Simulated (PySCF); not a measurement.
Isomers of C4H9NO.

All values: PBE0/pcSseg-1 (PySCF) at PBE0-D3(BJ)/def2-SVP geometries, gas phase, one conformer each.

Question: Rank by the lowest IAO charge on any atom, lowest value first.
A. `[CH2:1]1[CH2:2][O:3][CH2:4][CH2:5][NH:6]1` with N6–C1–C2–O3 -54°, C1–C2–O3–C4 58°, C2–O3–C4–C5 -58°, O3–C4–C5–N6 54°
B. `[CH3:1][CH2:2][C:3](=[O:4])[NH:5][CH3:6]` with C1–C2–C3–O4 -8°, C2–C3–N5–C6 179° (N-methylpropionamide)
C. `[CH3:1][CH2:2][CH2:3][NH:4][CH:5]=[O:6]` with C1–C2–C3–N4 -62°, C2–C3–N4–C5 -79°, C3–N4–C5–O6 -1°

Answer: B (-0.507 e), C (-0.489 e), A (-0.412 e).

Question: Rank by dipole moment, highest first.
A. `[CH3:1][CH2:2][N:3]([CH3:4])[CH:5]=[O:6]` with C1–C2–N3–C4 80°, C2–N3–C5–O6 0°
B. `[CH2:1]1[CH2:2][O:3][CH2:4][CH2:5][NH:6]1` with N6–C1–C2–O3 -54°, C1–C2–O3–C4 58°, C2–O3–C4–C5 -58°, O3–C4–C5–N6 54°
C. `[CH3:1][CH2:2][NH:3][C:4]([CH3:5])=[O:6]` with C1–C2–N3–C4 99°, C2–N3–C4–C5 -175°

Answer: A (3.95 D), C (3.71 D), B (1.26 D).

Question: Rank by the lowest Hirshfeld charge on any atom, lowest value first.
A. `[CH2:1]1[CH2:2][O:3][CH2:4][CH2:5][NH:6]1` with N6–C1–C2–O3 -54°, C1–C2–O3–C4 58°, C2–O3–C4–C5 -58°, O3–C4–C5–N6 54°
B. `[CH3:1][CH2:2][NH:3][C:4]([CH3:5])=[O:6]` with C1–C2–N3–C4 99°, C2–N3–C4–C5 -175°
C. `[CH3:1][CH2:2][CH2:3][NH:4][CH:5]=[O:6]` with C1–C2–C3–N4 -62°, C2–C3–N4–C5 -79°, C3–N4–C5–O6 -1°

Answer: B (-0.297 e), C (-0.286 e), A (-0.175 e).

All values together:

```tsv
SMILES	μ (D)	HOMO (eV)	LUMO (eV)	lowest IAO charge (e)	highest IAO charge (e)	lowest Hirshfeld charge (e)	highest Hirshfeld charge (e)
CCC(=O)NC	3.75	-7.20	0.94	-0.507 (O)	+0.427 (C)	-0.284 (O)	+0.173 (C)
CCN(C)C=O	3.95	-7.05	0.80	-0.488 (O)	+0.297 (C)	-0.289 (O)	+0.127 (C)
CC(C)C(N)=O	3.72	-7.21	0.82	-0.510 (N)	+0.441 (C)	-0.292 (O)	+0.178 (C)
CCCNC=O	3.77	-7.37	0.74	-0.489 (O)	+0.304 (C)	-0.286 (O)	+0.137 (H)
CCNC(C)=O	3.71	-7.18	0.88	-0.512 (O)	+0.433 (C)	-0.297 (O)	+0.174 (C)
C1COCCN1	1.26	-6.14	1.39	-0.412 (N)	+0.232 (H)	-0.175 (N)	+0.103 (H)
CC(=O)N(C)C	3.87	-6.87	0.88	-0.507 (O)	+0.422 (C)	-0.291 (O)	+0.172 (C)
```

Conformers: `[CH3:1][CH2:2][C:3](=[O:4])[NH:5][CH3:6]` with C1–C2–C3–O4 -8°, C2–C3–N5–C6 179°; `[CH3:1][CH2:2][N:3]([CH3:4])[CH:5]=[O:6]` with C1–C2–N3–C4 80°, C2–N3–C5–O6 0°; `[CH3:1][CH:2]([CH3:3])[C:4]([NH2:5])=[O:6]` with C1–C2–C4–N5 85°; `[CH3:1][CH2:2][CH2:3][NH:4][CH:5]=[O:6]` with C1–C2–C3–N4 -62°, C2–C3–N4–C5 -79°, C3–N4–C5–O6 -1°; `[CH3:1][CH2:2][NH:3][C:4]([CH3:5])=[O:6]` with C1–C2–N3–C4 99°, C2–N3–C4–C5 -175°; `[CH2:1]1[CH2:2][O:3][CH2:4][CH2:5][NH:6]1` with N6–C1–C2–O3 -54°, C1–C2–O3–C4 58°, C2–O3–C4–C5 -58°, O3–C4–C5–N6 54°.

Cost: 7 timed runs behind this (PBE0/pcSseg-1 NMR shielding; inputs of 15 atoms) needed 11 to 21 s of wall time each (median 15 s), on one thread of various AMD EPYC, Arm Neoverse and Intel Xeon processors (where recorded). Some hosts were shared, so the times are rough.
